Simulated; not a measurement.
Reaction: C4H2 (SMILES C(#C)C#C) → 2 C2H (SMILES [C]#C, doublet) (the C-C bond breaks)
Each species at its own B3LYP-D3(BJ)/def2-TZVP minimum.

Quantity: bond dissociation energy (enthalpy at 298 K, B3LYP-D3(BJ) rigid-rotor harmonic-oscillator terms), in kcal/mol. Open shells are spin-unrestricted; no spin-orbit coupling. CBS(X,Y): correlation extrapolated as X^-3, Hartree-Fock from the larger set (Q,5: extrapolated as (X+1)exp(-9√X)). A bracket is a step between two methods taken in the basis named. The functionals are non-relativistic, so their misses hold any scalar relativity. Double hybrids freeze cores in their MP2 part. '+ core + X2C': CCSD(T) terms for core correlation (cc-pwCVTZ) and scalar relativity (cc-pVTZ-DK). The restricted determinant of C4H2 (C#CC#C, singlet) is unstable towards broken spin symmetry in at least one set run. The UHF reference of C2H ([C]#C, doublet) is spin-contaminated (<S^2> up to 0.36 over the pure value in the sets run).

CCSD(T)/CBS(cc-pVQZ,cc-pV5Z) + [CCSDT(Q) - CCSD(T)]/cc-pVDZ + core + X2C gives 161.3 kcal/mol.

Task: How far off this value is PBE/def2-TZVPD, in which direction, and which of these levels come nearer: B3LYP/def2-TZVPD, PBE0/def2-TZVPD, wB97M-V/def2-TZVPD, B2PLYP/def2-TZVPD, CCSD(T)/CBS(cc-pVQZ,cc-pV5Z) + core + X2C?

Result: PBE gives 169.6 kcal/mol, 8.3 kcal/mol above it. Differences of the others: B3LYP/def2-TZVPD 4.1; PBE0/def2-TZVPD 5.2; wB97M-V/def2-TZVPD 6.2; B2PLYP/def2-TZVPD 5.6; CCSD(T)/CBS(cc-pVQZ,cc-pV5Z) + core + X2C 1.4 kcal/mol. Nearer than PBE: B3LYP/def2-TZVPD, PBE0/def2-TZVPD, wB97M-V/def2-TZVPD, B2PLYP/def2-TZVPD, CCSD(T)/CBS(cc-pVQZ,cc-pV5Z) + core + X2C.
